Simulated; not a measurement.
# C₆H₁₂: geometry at several levels

Wanted for C₆H₁₂: geometry at several levels.

Program: an electronic-structure code. Level of theory: the levels named in each step. These are calculated values, not measurements.

### 1 The system as given

Bond lengths (14 of 18 bonds, heavy atoms first): C1–C2 1.526 Å, C2–C3 1.526 Å, C3–C4 1.526 Å, C4–C5 1.526 Å, C1–C6 1.526 Å, C5–C6 1.526 Å, C1–H7 1.092 Å, C1–H8 1.093 Å, C2–H9 1.093 Å, C2–H10 1.092 Å, C3–H11 1.092 Å, C3–H12 1.093 Å, C4–H13 1.093 Å, C4–H14 1.092 Å. Angles (14 of 36 angles, heavy atoms first): C1–C2–C3 110.4°, C2–C1–C6 110.5°, C2–C3–C4 110.4°, C3–C4–C5 110.4°, C4–C5–C6 110.5°, C1–C6–C5 110.5°, C1–C2–H9 109.3°, C1–C2–H10 110.0°, C3–C2–H9 109.4°, C3–C2–H10 109.9°, C2–C1–H7 110.0°, C2–C1–H8 109.3°, C6–C1–H7 110.0°, C6–C1–H8 109.3°.

As a file:

```xyz
18

C     0.6789    1.1607   -0.5874
C    -0.7492    1.2603   -0.0603
C    -1.4544   -0.0888   -0.1731
C    -0.6791   -1.1606    0.5874
C     0.7495   -1.2601    0.0602
C     1.4546    0.0881    0.1716
H     1.1813    2.1254   -0.4871
H     0.6547    0.9054   -1.6496
H    -0.7267    1.5707    0.9871
H    -1.3017    2.0173   -0.6213
H    -2.4699   -0.0132    0.2220
H    -1.5258   -0.3717   -1.2261
H    -0.6552   -0.9052    1.6496
H    -1.1815   -2.1253    0.4870
H     0.7271   -1.5705   -0.9872
H     1.3019   -2.0172    0.6213
H     1.5272    0.3717    1.2244
H     2.4697    0.0116   -0.2245
```

### 2 A rough first relaxation, PBE-D4/def2-SVP

This run stands in another session on the same molecule. It ended at:

```xyz
18

C     0.6883    1.1793   -0.5807
C    -0.7594    1.2722   -0.0759
C    -1.4724   -0.0857   -0.1603
C    -0.6882   -1.1794    0.5801
C     0.7596   -1.2724    0.0752
C     1.4726    0.0855    0.1596
H     1.1991    2.1603   -0.4777
H     0.6796    0.9467   -1.6701
H    -0.7537    1.6148    0.9841
H    -1.3211    2.0417   -0.6470
H    -2.5046   -0.0078    0.2428
H    -1.5780   -0.3752   -1.2308
H    -0.6795   -0.9469    1.6695
H    -1.1989   -2.1605    0.4771
H     0.7538   -1.6150   -0.9847
H     1.3212   -2.0419    0.6464
H     1.5782    0.3751    1.2301
H     2.5047    0.0077   -0.2435
```

### 3 Relaxation, HF/STO-3G

Input file input.yaml:

```yaml
crystal:
  periodic: [false, false, false]
  atoms:
    - { symbol: C, position_ang: [0.68831327, 1.17928418, -0.58074032] }
    - { symbol: C, position_ang: [-0.75938306, 1.27223036, -0.07586895] }
    - { symbol: C, position_ang: [-1.47243666, -0.08569143, -0.16025721] }
    - { symbol: C, position_ang: [-0.68818533, -1.17943307, 0.58008734] }
    - { symbol: C, position_ang: [0.75955725, -1.27235351, 0.07523833] }
    - { symbol: C, position_ang: [1.4725912, 0.08552297, 0.15958275] }
    - { symbol: H, position_ang: [1.19905986, 2.16030039, -0.47773172] }
    - { symbol: H, position_ang: [0.67959223, 0.9467249, -1.67014517] }
    - { symbol: H, position_ang: [-0.75365625, 1.61482749, 0.98411015] }
    - { symbol: H, position_ang: [-1.32108235, 2.04174839, -0.64700582] }
    - { symbol: H, position_ang: [-2.50460603, -0.00781632, 0.24275662] }
    - { symbol: H, position_ang: [-1.57803066, -0.37519143, -1.23077351] }
    - { symbol: H, position_ang: [-0.67947549, -0.94687505, 1.66949547] }
    - { symbol: H, position_ang: [-1.19888565, -2.16047207, 0.47705557] }
    - { symbol: H, position_ang: [0.75381244, -1.61501183, -0.98472076] }
    - { symbol: H, position_ang: [1.32119701, -2.04189609, 0.64640407] }
    - { symbol: H, position_ang: [1.57824832, 0.37507848, 1.23007538] }
    - { symbol: H, position_ang: [2.50474991, 0.00769365, -0.24347222] }
basis:
  gaussian: { orbitals: STO-3G }
hamiltonian:
  xc: hf
relax:
  f_tol: 0.004
  max_steps: 150
```

Run with:

```bash
$ dft run input.yaml --threads 4 --pin off --max-ram 10240MiB --backend cpu --events-out ev --progress --plain --runs-dir out
```

Standard output:

```text
Warning: RAYON_NUM_THREADS=4 ignored (pool sized by the plan → 4); use --threads N
The last accepted step is kept in <dir> (removed where the run ends without a failure and the disk answers)
Engine: dft, aarch64-unknown-linux-gnu
Functional definition: HF
  exchange = exact_x
  correlation = 0
655 factors; integrals over basis functions are off by at most 1.3e-5 eV
mean field evaluation 1: about -6297.3258 eV, gradient 1.6e1 eV
mean field evaluation 2: about -6297.6717 eV, gradient 1.6e1 eV
mean field evaluation 4: about -6298.7937 eV, gradient 7.7e-1 eV
mean field evaluation 8: about -6298.7951 eV, gradient 2.9e-5 eV
mean field -6298.79505297 eV, -231.4764487199 hartree, gradient 2.9e-5 eV, S^2 0.000000; 0 other end points of the search recorded, 0 dependent functions left out
the calculation of the forces begins
reference -6298.79505297 eV, -231.4764487199 hartree; 24, 24 occupied and 18, 18 virtual orbitals, 655 factors
relax step   1: F+E_penalty+E_count = -6298.79505297 eV  Δ(F+E_penalty+E_count) = +0.000e0 eV  max|allowed force component| = 1.494e0 eV/Å  Δτ_max = 0.0000 Å  (19 SCF iters, accepted)
these checks for a lower state are left out or cut short: starts, cluster_reference, orbital_swaps, neighbouring_geometries, increment
655 factors; integrals over basis functions are off by at most 1.2e-5 eV
mean field -6298.96211168 eV, -231.4825880142 hartree, gradient 2.2e-5 eV, S^2 0.000000; 0 other end points of the search recorded, 0 dependent functions left out
the calculation of the forces begins
reference -6298.96211168 eV, -231.4825880142 hartree; 24, 24 occupied and 18, 18 virtual orbitals, 655 factors
relax step   2: F+E_penalty+E_count = -6298.96211168 eV  Δ(F+E_penalty+E_count) = -1.671e-1 eV  max|allowed force component| = 1.222e-1 eV/Å  Δτ_max = 0.0249 Å  (20 SCF iters, accepted)
these checks for a lower state are left out or cut short: starts, cluster_reference, orbital_swaps, neighbouring_geometries, increment
655 factors; integrals over basis functions are off by at most 1.3e-5 eV
mean field evaluation 16: about -6298.6352 eV, gradient 4.5e-1 eV
mean field -6298.96326126 eV, -231.4826302606 hartree, gradient 2.2e-5 eV, S^2 0.000000; 0 other end points of the search recorded, 0 dependent functions left out
the calculation of the forces begins
reference -6298.96326126 eV, -231.4826302606 hartree; 24, 24 occupied and 18, 18 virtual orbitals, 655 factors
relax step   3: F+E_penalty+E_count = -6298.96326126 eV  Δ(F+E_penalty+E_count) = -1.150e-3 eV  max|allowed force component| = 8.607e-2 eV/Å  Δτ_max = 0.0068 Å  (19 SCF iters, accepted)
these checks for a lower state are left out or cut short: starts, cluster_reference, orbital_swaps, neighbouring_geometries, increment
655 factors; integrals over basis functions are off by at most 1.3e-5 eV
mean field -6298.96398037 eV, -231.4826566875 hartree, gradient 2.2e-5 eV, S^2 0.000000; 0 other end points of the search recorded, 0 dependent functions left out
the calculation of the forces begins
reference -6298.96398037 eV, -231.4826566875 hartree; 24, 24 occupied and 18, 18 virtual orbitals, 655 factors
relax step   4: F+E_penalty+E_count = -6298.96398037 eV  Δ(F+E_penalty+E_count) = -7.191e-4 eV  max|allowed force component| = 2.340e-3 eV/Å  Δτ_max = 0.0022 Å  (21 SCF iters, accepted)
655 factors; integrals over basis functions are off by at most 1.3e-5 eV
mean field evaluation 32: about -6298.9638 eV, gradient 1.9e-1 eV
mean field -6298.96398037 eV, -231.4826566875 hartree, gradient 2.2e-5 eV, S^2 0.000000; 1 other end points of the search recorded, 0 dependent functions left out
the calculation of the forces begins
reference -6298.96398037 eV, -231.4826566875 hartree; 24, 24 occupied and 18, 18 virtual orbitals, 655 factors
Total energy: -6298.96398037 eV, -231.4826566875 hartree
Atom 0 at     0.690666     1.182535    -0.586503 Å, force     0.000420     0.000219    -0.002335 eV/Å
Atom 1 at    -0.762038     1.277841    -0.072374 Å, force    -0.000489     0.001366     0.001929 eV/Å
Atom 2 at    -1.477940    -0.086983    -0.164602 Å, force    -0.001052    -0.000550    -0.002084 eV/Å
Atom 3 at    -0.690516    -1.182682     0.585844 Å, force    -0.000356    -0.000260     0.002340 eV/Å
Atom 4 at     0.762192    -1.277988     0.071720 Å, force     0.000413    -0.001397    -0.001916 eV/Å
Atom 5 at     1.478094     0.086834     0.163941 Å, force     0.001060     0.000618     0.002067 eV/Å
Atom 6 at     1.188261     2.142536    -0.465079 Å, force     0.000264     0.000922     0.002062 eV/Å
Atom 7 at     0.681032     0.953318    -1.650407 Å, force     0.000047    -0.000118    -0.001084 eV/Å
Atom 8 at    -0.755421     1.610876     0.963758 Å, force    -0.000044     0.000423     0.000998 eV/Å
Atom 9 at    -1.309133     2.020656    -0.649314 Å, force    -0.000272    -0.000260    -0.002254 eV/Å
Atom 10 at    -2.481144    -0.005553     0.248797 Å, force    -0.000303     0.000565     0.002193 eV/Å
Atom 11 at    -1.579078    -0.369766    -1.210704 Å, force    -0.000210    -0.000287    -0.001025 eV/Å
Atom 12 at    -0.680883    -0.953464     1.649748 Å, force    -0.000052     0.000124     0.001082 eV/Å
Atom 13 at    -1.188107    -2.142685     0.464421 Å, force    -0.000275    -0.000918    -0.002061 eV/Å
Atom 14 at     0.755580    -1.611035    -0.964408 Å, force     0.000052    -0.000416    -0.001002 eV/Å
Atom 15 at     1.309284    -2.020798     0.648670 Å, force     0.000280     0.000262     0.002248 eV/Å
Atom 16 at     1.579235     0.369620     1.210042 Å, force     0.000209     0.000280     0.001027 eV/Å
Atom 17 at     2.481297     0.005405    -0.249461 Å, force     0.000307    -0.000572    -0.002187 eV/Å
Dipole moment:    -0.000000    -0.000001    -0.000000 e Å
```

Wall time 2.7 s (4 threads of Arm Neoverse V2, shared host); peak memory 0.091 GiB.

Relaxation path:

```
step  energy from step 1 (eV)  largest force component (eV/Å)
   1                   0.0000                          1.4943
   2                  -0.1671                          0.1222
   3                  -0.1682                          0.0861
   4                  -0.1689                          0.0023
```

Step 1 is the start.

Before: Bond lengths (14 of 18 bonds, heavy atoms first): C1–C2 1.536 Å, C2–C3 1.536 Å, C3–C4 1.536 Å, C4–C5 1.536 Å, C1–C6 1.536 Å, C5–C6 1.536 Å, C1–H7 1.111 Å, C1–H8 1.114 Å, C2–H9 1.114 Å, C2–H10 1.111 Å, C3–H11 1.111 Å, C3–H12 1.114 Å, C4–H13 1.114 Å, C4–H14 1.111 Å. Angles (14 of 36 angles, heavy atoms first): C1–C2–C3 111.5°, C2–C1–C6 111.5°, C2–C3–C4 111.5°, C3–C4–C5 111.5°, C4–C5–C6 111.5°, C1–C6–C5 111.5°, C1–C2–H9 109.1°, C1–C2–H10 110.5°, C3–C2–H9 109.1°, C3–C2–H10 110.5°, C2–C1–H7 110.5°, C2–C1–H8 109.1°, C6–C1–H7 110.5°, C6–C1–H8 109.1°.

After: Bond lengths (14 of 18 bonds, heavy atoms first): C1–C2 1.544 Å, C2–C3 1.544 Å, C3–C4 1.544 Å, C4–C5 1.544 Å, C1–C6 1.544 Å, C5–C6 1.544 Å, C1–H7 1.088 Å, C1–H8 1.088 Å, C2–H9 1.088 Å, C2–H10 1.088 Å, C3–H11 1.088 Å, C3–H12 1.088 Å, C4–H13 1.088 Å, C4–H14 1.088 Å. Angles (14 of 36 angles, heavy atoms first): C1–C2–C3 111.2°, C2–C1–C6 111.2°, C2–C3–C4 111.2°, C3–C4–C5 111.2°, C4–C5–C6 111.2°, C1–C6–C5 111.2°, C1–C2–H9 109.3°, C1–C2–H10 109.8°, C3–C2–H9 109.3°, C3–C2–H10 109.8°, C2–C1–H7 109.8°, C2–C1–H8 109.3°, C6–C1–H7 109.8°, C6–C1–H8 109.3°.

### 4 Relaxation, HF/6-31G*

Changes to input.yaml since step 3:

```diff
@@ -22,3 +22,3 @@
 basis:
-  gaussian: { orbitals: STO-3G }
+  gaussian: { orbitals: "6-31G*" }
 hamiltonian:
```

Run with:

```bash
$ dft run input.yaml --threads 4 --pin off --max-ram 10240MiB --backend cpu --events-out ev --progress --plain --runs-dir out
```

Standard output:

```text
Warning: RAYON_NUM_THREADS=4 ignored (pool sized by the plan → 4); use --threads N
The last accepted step is kept in <dir> (removed where the run ends without a failure and the disk answers)
Engine: dft, aarch64-unknown-linux-gnu
Functional definition: HF
  exchange = exact_x
  correlation = 0
1410 factors; integrals over basis functions are off by at most 3.7e-4 eV
mean field evaluation 1: about -6369.7706 eV, gradient 3.2e1 eV
mean field evaluation 2: about -6369.8822 eV, gradient 3.2e1 eV
mean field evaluation 4: about -6372.9430 eV, gradient 4.5e0 eV
mean field evaluation 8: about -6372.9967 eV, gradient 1.8e-4 eV
mean field -6372.99673013 eV, -234.2033100600 hartree, gradient 9.6e-6 eV, S^2 0.000000; 0 other end points of the search recorded, 0 dependent functions left out
the calculation of the forces begins
reference -6372.99673013 eV, -234.2033100600 hartree; 24, 24 occupied and 90, 90 virtual orbitals, 1410 factors
relax step   1: F+E_penalty+E_count = -6372.99673013 eV  Δ(F+E_penalty+E_count) = +0.000e0 eV  max|allowed force component| = 8.045e-1 eV/Å  Δτ_max = 0.0000 Å  (29 SCF iters, accepted)
these checks for a lower state are left out or cut short: starts, cluster_reference, orbital_swaps, neighbouring_geometries, increment
1410 factors; integrals over basis functions are off by at most 3.4e-4 eV
mean field evaluation 16: about -6373.1172 eV, gradient 3.7e-4 eV
mean field -6373.11716348 eV, -234.2077359041 hartree, gradient 1.5e-5 eV, S^2 0.000000; 0 other end points of the search recorded, 0 dependent functions left out
the calculation of the forces begins
reference -6373.11716348 eV, -234.2077359041 hartree; 24, 24 occupied and 90, 90 virtual orbitals, 1410 factors
relax step   2: F+E_penalty+E_count = -6373.11716348 eV  Δ(F+E_penalty+E_count) = -1.204e-1 eV  max|allowed force component| = 2.125e-1 eV/Å  Δτ_max = 0.0247 Å  (27 SCF iters, accepted)
these checks for a lower state are left out or cut short: starts, cluster_reference, orbital_swaps, neighbouring_geometries, increment
1410 factors; integrals over basis functions are off by at most 3.3e-4 eV
mean field -6373.12439586 eV, -234.2080016891 hartree, gradient 1.3e-5 eV, S^2 0.000000; 0 other end points of the search recorded, 0 dependent functions left out
the calculation of the forces begins
reference -6373.12439586 eV, -234.2080016891 hartree; 24, 24 occupied and 90, 90 virtual orbitals, 1410 factors
relax step   3: F+E_penalty+E_count = -6373.12439586 eV  Δ(F+E_penalty+E_count) = -7.232e-3 eV  max|allowed force component| = 2.961e-2 eV/Å  Δτ_max = 0.0079 Å  (28 SCF iters, accepted)
these checks for a lower state are left out or cut short: starts, cluster_reference, orbital_swaps, neighbouring_geometries, increment
1410 factors; integrals over basis functions are off by at most 3.3e-4 eV
mean field -6373.12449130 eV, -234.2080051964 hartree, gradient 1.0e-5 eV, S^2 0.000000; 0 other end points of the search recorded, 0 dependent functions left out
the calculation of the forces begins
reference -6373.12449130 eV, -234.2080051964 hartree; 24, 24 occupied and 90, 90 virtual orbitals, 1410 factors
relax step   4: F+E_penalty+E_count = -6373.12449130 eV  Δ(F+E_penalty+E_count) = -9.544e-5 eV  max|allowed force component| = 8.576e-3 eV/Å  Δτ_max = 0.0012 Å  (23 SCF iters, accepted)
these checks for a lower state are left out or cut short: starts, cluster_reference, orbital_swaps, neighbouring_geometries, increment
1410 factors; integrals over basis functions are off by at most 3.3e-4 eV
mean field evaluation 32: about -6373.0149 eV, gradient 2.8e-1 eV
mean field -6373.12450683 eV, -234.2080057672 hartree, gradient 4.8e-5 eV, S^2 0.000000; 0 other end points of the search recorded, 0 dependent functions left out
the calculation of the forces begins
reference -6373.12450683 eV, -234.2080057672 hartree; 24, 24 occupied and 90, 90 virtual orbitals, 1410 factors
relax step   5: F+E_penalty+E_count = -6373.12450683 eV  Δ(F+E_penalty+E_count) = -1.553e-5 eV  max|allowed force component| = 1.728e-3 eV/Å  Δτ_max = 0.0005 Å  (19 SCF iters, accepted)
1410 factors; integrals over basis functions are off by at most 3.3e-4 eV
mean field -6373.12450683 eV, -234.2080057672 hartree, gradient 4.8e-5 eV, S^2 0.000000; 1 other end points of the search recorded, 0 dependent functions left out
the calculation of the forces begins
reference -6373.12450683 eV, -234.2080057672 hartree; 24, 24 occupied and 90, 90 virtual orbitals, 1410 factors
Total energy: -6373.12450683 eV, -234.2080057672 hartree
Atom 0 at     0.686415     1.175981    -0.579220 Å, force     0.000799     0.001178    -0.001353 eV/Å
Atom 1 at    -0.757331     1.268770    -0.075476 Å, force    -0.000876     0.001641     0.000598 eV/Å
Atom 2 at    -1.468423    -0.085475    -0.159998 Å, force    -0.001728    -0.000266    -0.000869 eV/Å
Atom 3 at    -0.686263    -1.176128     0.578563 Å, force    -0.000761    -0.001189     0.001352 eV/Å
Atom 4 at     0.757485    -1.268917     0.074821 Å, force     0.000842    -0.001670    -0.000586 eV/Å
Atom 5 at     1.468577     0.085327     0.159340 Å, force     0.001726     0.000303     0.000857 eV/Å
Atom 6 at     1.184540     2.135271    -0.466418 Å, force    -0.000124    -0.000093     0.000654 eV/Å
Atom 7 at     0.680210     0.952801    -1.645200 Å, force    -0.000126    -0.000134     0.000502 eV/Å
Atom 8 at    -0.754496     1.607881     0.959491 Å, force     0.000137    -0.000361    -0.000371 eV/Å
Atom 9 at    -1.305041     2.015240    -0.644589 Å, force     0.000139    -0.000401    -0.000526 eV/Å
Atom 10 at    -2.473691    -0.006277     0.245287 Å, force     0.000316     0.000158     0.000573 eV/Å
Atom 11 at    -1.576804    -0.368470    -1.206099 Å, force     0.000310     0.000124     0.000417 eV/Å
Atom 12 at    -0.680059    -0.952949     1.644543 Å, force     0.000126     0.000134    -0.000501 eV/Å
Atom 13 at    -1.184386    -2.135420     0.465759 Å, force     0.000118     0.000098    -0.000654 eV/Å
Atom 14 at     0.754651    -1.608031    -0.960146 Å, force    -0.000136     0.000365     0.000370 eV/Å
Atom 15 at     1.305193    -2.015386     0.643936 Å, force    -0.000133     0.000401     0.000523 eV/Å
Atom 16 at     1.576960     0.368324     1.205441 Å, force    -0.000312    -0.000127    -0.000416 eV/Å
Atom 17 at     2.473844     0.006130    -0.245947 Å, force    -0.000319    -0.000163    -0.000571 eV/Å
Dipole moment:     0.000000    -0.000000     0.000000 e Å
```

Run time: 7 s. Hardware: 4 threads of Arm Neoverse V2, shared host; peak memory 0.26 GiB.

The steps of the relaxation:

```
step  energy from step 1 (eV)  largest force component (eV/Å)
   1                   0.0000                          0.8045
   2                  -0.1204                          0.2125
   3                  -0.1277                          0.0296
   4                  -0.1278                          0.0086
   5                  -0.1278                          0.0017
```

Step 1 is the start.

Before: Bond lengths (14 of 18 bonds, heavy atoms first): C1–C2 1.536 Å, C2–C3 1.536 Å, C3–C4 1.536 Å, C4–C5 1.536 Å, C1–C6 1.536 Å, C5–C6 1.536 Å, C1–H7 1.111 Å, C1–H8 1.114 Å, C2–H9 1.114 Å, C2–H10 1.111 Å, C3–H11 1.111 Å, C3–H12 1.114 Å, C4–H13 1.114 Å, C4–H14 1.111 Å. Angles (14 of 36 angles, heavy atoms first): C1–C2–C3 111.5°, C2–C1–C6 111.5°, C2–C3–C4 111.5°, C3–C4–C5 111.5°, C4–C5–C6 111.5°, C1–C6–C5 111.5°, C1–C2–H9 109.1°, C1–C2–H10 110.5°, C3–C2–H9 109.1°, C3–C2–H10 110.5°, C2–C1–H7 110.5°, C2–C1–H8 109.1°, C6–C1–H7 110.5°, C6–C1–H8 109.1°.

After: Bond lengths (14 of 18 bonds, heavy atoms first): C1–C2 1.532 Å, C2–C3 1.532 Å, C3–C4 1.532 Å, C4–C5 1.532 Å, C1–C6 1.532 Å, C5–C6 1.532 Å, C1–H7 1.087 Å, C1–H8 1.089 Å, C2–H9 1.089 Å, C2–H10 1.087 Å, C3–H11 1.087 Å, C3–H12 1.089 Å, C4–H13 1.089 Å, C4–H14 1.087 Å. Angles (14 of 36 angles, heavy atoms first): C1–C2–C3 111.5°, C2–C1–C6 111.5°, C2–C3–C4 111.5°, C3–C4–C5 111.5°, C4–C5–C6 111.5°, C1–C6–C5 111.5°, C1–C2–H9 109.2°, C1–C2–H10 110.1°, C3–C2–H9 109.2°, C3–C2–H10 110.1°, C2–C1–H7 110.1°, C2–C1–H8 109.2°, C6–C1–H7 110.1°, C6–C1–H8 109.2°.

(Continued in part 2 of 2.)
